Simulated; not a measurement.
## Elastic constant C11 of rock-salt AgCl at several levels of theory

No measured value is used here.

```tsv
level (code)	value (GPa)	cell (Å³/atom)
LDA	97.6	19.19
PBE	52.2	22.09
PBEsol	77.1	20.21
r²SCAN	70.1	21.31
```

Each level is taken at its own relaxed cell. Cutoffs differ between the levels. The program's density-functional and Hartree–Fock values are scalar-relativistic unless marked +SOC, with PAW data made under PBE.

The program is an electronic-structure code.
